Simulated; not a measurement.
CCl₃, quartet, geometry from GFN2-xTB of the parent state (a state made from the parent by changing its charge; the spin is typed, not shown lowest); BLYP/def2-SVP.

Here is a job for the program.
Input:
```yaml
crystal:
  periodic: [false, false, false]
  atoms:
    - {symbol: C, position_ang: [-0.01109338, -0.01005188, 0.65819826]}
    - {symbol: Cl, position_ang: [0.00076126, 1.66832402, -0.05198398]}
    - {symbol: Cl, position_ang: [1.44532711, -0.83228868, -0.06582593]}
    - {symbol: Cl, position_ang: [-1.44217306, -0.83248762, -0.11449536]}
basis:
  gaussian:
    orbitals: def2-SVP
hamiltonian:
  xc: blyp
magnetization: {spin_polarized: true, initial_magnetization: 3}
```

Output, abridged:

```
Functional definition: BLYP
743 factors; their error is unknown
mean field evaluation 1: about -38581.3817 eV, gradient 2.0e1 eV
mean field evaluation 2: about -38575.1118 eV, gradient 3.8e1 eV
mean field evaluation 4: about -38581.1296 eV, gradient 1.7e1 eV
mean field evaluation 8: about -38583.5980 eV, gradient 1.6e-1 eV
mean field evaluation 16: about -38583.5521 eV, gradient 8.2e-4 eV
mean field evaluation 32: about -38583.3054 eV, gradient 7.0e-2 eV
mean field evaluation 64: about -38583.3150 eV, gradient 9.3e-1 eV
mean field evaluation 96: about -38583.4850 eV, gradient 2.7e0 eV
mean field evaluation 128: about -38583.2648 eV, gradient 6.1e-1 eV
mean field -38583.55214762 eV, -1417.9193885542 hartree, gradient 6.1e-6 eV, S^2 3.752695; 11 other end points of the search recorded, 0 dependent functions left out
reference -38583.55241456 eV, -1417.9193983638 hartree; 30, 27 occupied and 38, 41 virtual orbitals, 743 factors
Total energy: -38583.55241456 eV, -1417.9193983638 hartree
```
